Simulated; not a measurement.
Job for the program: R-wB97X-V/def2-TZVPP on C2H6 (SMILES CC), a point of a torsion scan.

Input:
```yaml
crystal:
  periodic: [false, false, false]
  atoms:
    - {symbol: C, position_ang: [-0.75715211, 0.08005786, -0.01017889]}
    - {symbol: C, position_ang: [0.76066612, -0.04232810, -0.00357540]}
    - {symbol: H, position_ang: [-1.19113397, -0.55619119, -0.77828774]}
    - {symbol: H, position_ang: [-1.06327905, 1.10746859, -0.18879139]}
    - {symbol: H, position_ang: [-1.16691429, -0.23616522, 0.94731518]}
    - {symbol: H, position_ang: [1.19326025, 0.48830494, -0.84884921]}
    - {symbol: H, position_ang: [1.06663645, -1.08430675, -0.04719407]}
    - {symbol: H, position_ang: [1.17199959, 0.39605849, 0.90379349]}
basis:
  gaussian:
    orbitals: def2-TZVPP
hamiltonian:
  xc: {name: wB97X-V}
scf: {lower_state_search: off}
```

Question: What total energy does the run end on?

Answer: -79.8303 hartree.

Question: How many basis functions does it have, and what does it roughly cost on one machine?

Answer: 146 functions; around 6 core-seconds (rough).
